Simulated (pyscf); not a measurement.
**Concerted two-bond exchange: HO⁻ + CH₄ → H₃C–O⁻ + H₂**

Gas phase, singlet surface, charge -1. Bonds broken: O1–H2, C3–H5. Bonds formed: O1–C3, H2–H5. PySCF, gas phase, ωB97X-D3(BJ)/def2-SVPD geometries.

Transition state (Å):

```xyz
7

O      1.1192     0.7504    -0.7634
H      1.3457    -0.1921    -0.8231
C     -0.2507     0.5351     0.3443
H     -1.2700     0.2144     0.0609
H      0.2204    -0.9023     0.1523
H     -0.2933     1.6679     0.2318
H     -0.1768     0.3912     1.4377
```

One imaginary mode, 1289i cm⁻¹; descent along it reached the two sides named, in the forms told below.

```csv
bond,change,reactant side (Å),saddle,product side
O1–H2,breaks,0.962,0.971,1.437
C3–H5,breaks,1.102,1.525,2.9
O1–C3,forms,3.1,1.775,1.360
H2–H5,forms,4.6,1.650,0.888
```

Electronic energies relative to the separated reactants (eV):

| level | barrier | reaction energy | reverse barrier |
|---|---|---|---|
| ωB97X-D3(BJ)/def2-TZVPD | 3.58 | +1.00 | 2.58 |
| PBE/def2-TZVPD | 3.06 | +0.91 | 2.15 |
| r²SCAN/def2-TZVPD | 3.26 | +0.90 | 2.37 |
| B3LYP-D3(BJ)/def2-TZVPD | 3.39 | +0.97 | 2.42 |
| PBE0-D3(BJ)/def2-TZVPD | 3.31 | +0.93 | 2.38 |
| M06-2X/def2-TZVPD | 3.48 | +0.89 | 2.59 |
| ωB97M-D3(BJ)/def2-TZVPD | 3.46 | +1.03 | 2.43 |
| HF/def2-TZVPD | 4.40 | +1.00 | 3.40 |

With ωB97M-D3(BJ)/def2-TZVPD energies and thermal terms (ideal gas, 1 atm, RRHO with modes under 100 cm⁻¹ raised to 100, one conformer, R ln 2 for chiral ones without a mode under 150 cm⁻¹), in eV:

| T (K) | ΔH‡ | ΔG‡ | ΔH | ΔG |
|---|---|---|---|---|
| 298 | 3.35 | 3.67 | +0.83 | +0.85 |
| 600 | 3.35 | 4.00 | +0.84 | +0.87 |
| 900 | 3.37 | 4.33 | +0.86 | +0.88 |
| 1200 | 3.39 | 4.64 | +0.89 | +0.88 |

On the reactant side the descent ends in a complex, 0.24 eV under the separated species and 3.82 eV under the saddle at ωB97X-D3(BJ)/def2-TZVPD. On the product side the descent ends in a complex (not fully relaxed), 0.21 eV under the separated species and 2.80 eV under the saddle at ωB97X-D3(BJ)/def2-TZVPD. This saddle turned up in a search for another step; its sides and bond changes are read from the two ends of the descent. One saddle was located; it need not be the lowest between these sides.
